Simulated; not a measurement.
A set of cells, compared by their volume per atom.

Cell A: Si (diamond, Fd-3m), 2 atoms in the cell, k-point mesh 10×10×10 on the run's own vectors.
```
Si
1.0
    0.00000     2.73499     2.73499
    2.73499     0.00000     2.73499
    2.73499     2.73499     0.00000
Si
2
Direct
  0.75000   0.75000   0.75000
  0.50000   0.50000   0.50000
```

Cell B: Si (Ia-3), 8 atoms in the cell; this is a cell whose start was taken from, or built on, an entry of a structure database, and that this text hasn't matched to a measured one, k-point mesh 8×8×8 on the run's own vectors.
```
CELL_PARAMETERS angstrom
     -3.32896     3.32896     3.32896
      3.32896    -3.32896     3.32896
      3.32896     3.32896    -3.32896
ATOMIC_POSITIONS crystal
  Si 0.20300 0.20300 0.20300
  Si 0.79700 0.79700 0.79700
  Si 0.00000 0.29700 0.50000
  Si 0.00000 0.70300 0.50000
  Si 0.29700 0.50000 0.00000
  Si 0.70300 0.50000 0.00000
  Si 0.50000 0.00000 0.29700
  Si 0.50000 0.00000 0.70300
```

Computed with an electronic-structure code (plane waves, PAW), the program's default PAW set. Each column's cells are at rest at that level. Cells are local rest points, mostly with their start's symmetry. The meshes named are those of the closing points.

Values (Å³):

| cell | PBE | r2SCAN (own geometry) |
|---|---|---|
| A | 20.46 | 20.17 |
| B | 18.45 | 18.36 |

With PBE the value of A exceeds that of B by 2.01 Å³. With r2SCAN (own geometry) the value of A exceeds that of B by 1.81 Å³.

The program is a quantum-chemistry and plane-wave code.
